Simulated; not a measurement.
Interaction energy ladder

The pair of C2H2 (SMILES C#C, atoms 1–4) and Cl2 (SMILES ClCl, atoms 5–6), both closed shells, in one local arrangement (a lower one may exist), relaxed at PBE0-D4/def2-TZVP:

C1  (0.015, 0.087, -0.907)
C2  (-0.306, 0.341, -2.032)
H3  (0.299, -0.138, 0.095)
H4  (-0.590, 0.566, -3.033)
Cl5  (-0.607, -0.073, 3.161)
Cl6  (1.189, -0.783, 2.717)
(Å)

Computed with an electronic-structure code (basis: def2-TZVPPD, with def2-QZVPPD for the basis limit); correlated methods freeze the cores. B3LYP uses VWN-RPA correlation. Extrapolation: Hartree–Fock as exp(−7.88 √X), correlation as X^−2.97. Interaction energies count from these two fragments, frozen as in the pair, with the counterpoise correction; negative means bound.

(1) What is the interaction energy by CCSD(T) at an estimated basis limit (MP2 extrapolated from triple and quadruple zeta, plus CCSD(T) − MP2 in triple zeta)? (To be estimated.)

(2) Which atoms make the shortest contact between the fragments?

The T1 diagnostic stays at or below 0.014.

Answers

(1) The calculation gives: -0.84 kcal/mol. Hartree–Fock alone gives 0.41 kcal/mol at the basis limit, so without correlation the pair would not bind at this distance. It counts from the two fragments frozen as in the pair.

The same quantity by other methods in triple zeta, and each one's difference from that estimate:
| method | E_int (kcal/mol) | difference |
| --- | --- | --- |
| PBE-D4 | -1.01 | -0.17 |
| revPBE-D4 | -0.80 | 0.05 |
| BLYP-D4 | -0.72 | 0.13 |
| r2SCAN-D4 | -0.67 | 0.18 |
| B97M-V | -0.79 | 0.05 |
| PBE0-D4 | -0.89 | -0.05 |
| B3LYP-D4 | -0.80 | 0.05 |
| HSE06-D4 | -0.90 | -0.06 |
| wB97X-V | -0.74 | 0.10 |
| wB97M-V | -0.71 | 0.13 |
| B2PLYP | -0.25 | 0.59 |
| HF | 0.44 | 1.28 |
| MP2 | -0.80 | 0.04 |
| CCSD | -0.47 | 0.37 |
| CCSD(T) | -0.65 | 0.19 |
Differences are method less estimate.

(2) H3 and Cl6, 2.84 Å apart.

Basis-set superposition shift (counterpoise-corrected less uncorrected): CCSD(T) 0.60; MP2 0.56; HF 0.14; PBE0-D4 0.13; wB97M-V 0.12 kcal/mol.

For scale, one of the runs: CCSD(T)/def2-TZVPPD, 210 basis functions, launched by `dft run in.yaml --threads 4 --pin off --events-out ev --progress --plain --max-ram 9574MiB`. Time: 44 s of wall clock on 4 CPU threads of an Intel Xeon Platinum 8375C; the host was shared. Peak host memory: 2.8 GiB.
